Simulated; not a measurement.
Stretching the S1–H2 bond and 1 like it together in H2S (SMILES S) (multiplicity 1 held, fragments rigid). Energies count from the point at 1.343 Å.
Geometry at that point (charge 0, multiplicity 1):
```
atom    x (Å)    y (Å)   z (Å)
----  -------  -------  ------
S     -0.0004   0.1031  0.0000
H     -0.9673  -0.8283  0.0000
H      0.9732  -0.8214  0.0000
```

R- and RO- levels are restricted; in cc, def2 and unpolarised 6-31G sets they are followed outwards from rest. U- levels take the lowest unrestricted solution at each point, which mixes spins at long bonds. Full CI gives the lowest state of the spin. Levels need not reach the same state.

Correlated levels freeze the cores.

The values were computed with an electronic-structure code (Gaussian basis) for Hartree–Fock, density functionals and correlated methods. Values without a source in brackets are computed.

### Question
What is the computed energy at R = 4.296 Å (FCI/6-31G)?

### Answer
5.72 eV

### Question
Estimate the energy at R = 4.296 Å that R-MP2/6-31G returns for this input.

### Answer
6.42 eV

### Question
Predict the energy at R = 4.296 Å from U-MP2/6-31G.

### Answer
5.43 eV

Doubts at one or more of the structures used: a restricted determinant that unrestricted orbitals would lower (R-MP2/6-31G); a spin-contaminated determinant (U-MP2/6-31G).

The program is a first-principles code.
